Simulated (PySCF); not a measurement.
Species: 5-methyl-isothiazole, C4H5NS.
Bonds: C1–C2, C2–C3 (aromatic), C3–C4 (aromatic), C4–N5 (aromatic), N5–S6 (aromatic), C2–S6 (aromatic). Hydrogens: H7, H8, H9 on C1; H10 on C3; H11 on C4.

The same species was optimised twice, with GFN2-xTB and with PBE0-D3(BJ)/def2-SVP (PySCF), and the same property calculations (PySCF, gas phase) were run on both structures.

```tsv
coordinate	GFN2-xTB	PBE0-D3(BJ)/def2-SVP	change
N5–S6 (Å)	1.631	1.658	+0.027
C3–C4 (Å)	1.408	1.422	+0.014
C2–S6 (Å)	1.730	1.722	-0.008
C2–C3 (Å)	1.367	1.375	+0.008
C1–C2 (Å)	1.484	1.491	+0.007
C4–N5 (Å)	1.305	1.312	+0.007
C4–N5–S6 (°)	110.9	108.9	-2.0
C2–S6–N5 (°)	94.2	95.7	+1.5
C1–C2–S6 (°)	122.3	123.3	+1.0
C3–C4–N5 (°)	116.1	116.9	+0.8
C3–C2–S6 (°)	108.3	107.7	-0.6
C1–C2–C3 (°)	129.5	129.0	-0.5
C2–C3–C4 (°)	110.5	110.8	+0.3
```

Rotational constants: A = 5622, B = 3204, C = 2067 MHz (GFN2-xTB) against A = 5650, B = 3130, C = 2040 MHz (PBE0-D3(BJ)/def2-SVP). Atoms that the bonding makes alike are paired by their places after alignment.

On the GFN2-xTB structure: lowest singlet, TDDFT (eV) 5.44 [B3LYP/def2-SVPD]; isotropic polarisability (au) 69.3 [B3LYP/def2-SVPD]; HOMO (eV) -7.24 [B3LYP/def2-SVPD]; LUMO (eV) -1.09 [B3LYP/def2-SVPD]; dipole (D) 2.93 [B3LYP/def2-SVPD]; HOMO (eV) -7.48 [PBE0/pcSseg-1]; LUMO (eV) -0.79 [PBE0/pcSseg-1]; dipole (D) 2.99 [PBE0/pcSseg-1]; GIAO shielding of C1 (ppm) 171.1 [PBE0/pcSseg-1]; GIAO shielding of C2 (ppm) 10.6 [PBE0/pcSseg-1]; GIAO shielding of C3 (ppm) 60.3 [PBE0/pcSseg-1]; GIAO shielding of C4 (ppm) 26.7 [PBE0/pcSseg-1]; GIAO shielding of N5 (ppm) -78.3 [PBE0/pcSseg-1]; GIAO shielding of S6 (ppm) 106.0 [PBE0/pcSseg-1].

**Question.** What do these properties become on the PBE0-D3(BJ)/def2-SVP structure?

**Answer.** 
```tsv
property	level	on GFN2-xTB	on PBE0-D3(BJ)/def2-SVP	change
lowest singlet, TDDFT (eV)	B3LYP/def2-SVPD	5.44	5.54	+0.10
isotropic polarisability (au)	B3LYP/def2-SVPD	69.3	70.5	+1.2
HOMO (eV)	B3LYP/def2-SVPD	-7.24	-7.27	-0.03
LUMO (eV)	B3LYP/def2-SVPD	-1.09	-1.14	-0.05
dipole (D)	B3LYP/def2-SVPD	2.93	3.02	+0.09
energy, GFN2-xTB geometry as zero (kcal/mol)	B3LYP/def2-SVPD	0.0	-1.4	-1.4
HOMO (eV)	PBE0/pcSseg-1	-7.48	-7.51	-0.03
LUMO (eV)	PBE0/pcSseg-1	-0.79	-0.85	-0.06
dipole (D)	PBE0/pcSseg-1	2.99	3.08	+0.09
energy, GFN2-xTB geometry as zero (kcal/mol)	PBE0/pcSseg-1	0.0	-0.8	-0.8
GIAO shielding of C1 (ppm)	PBE0/pcSseg-1	171.1	169.5	-1.6
GIAO shielding of C2 (ppm)	PBE0/pcSseg-1	10.6	12.1	+1.5
GIAO shielding of C3 (ppm)	PBE0/pcSseg-1	60.3	57.2	-3.1
GIAO shielding of C4 (ppm)	PBE0/pcSseg-1	26.7	23.4	-3.3
GIAO shielding of N5 (ppm)	PBE0/pcSseg-1	-78.3	-86.5	-8.2
GIAO shielding of S6 (ppm)	PBE0/pcSseg-1	106.0	87.4	-18.6
```

The heavy atoms differ by 0.018 Å rms after alignment. Among bonds between heavy atoms N5–S6 changes most (+0.027 Å). Changes are differences of the printed values. Neither structure is proved a minimum here.

Wall-clock times with 11 atoms in the input: PBE0/pcSseg-1 NMR shielding (2 runs), 13 to 18 s each; PBE0-D3(BJ)/def2-SVP geometry optimisation, 45 s; TDDFT B3LYP/def2-SVPD (2 runs), 16 s to 2.6 min each. They ran on one thread (processor not recorded). Each time covers all that its run computed.
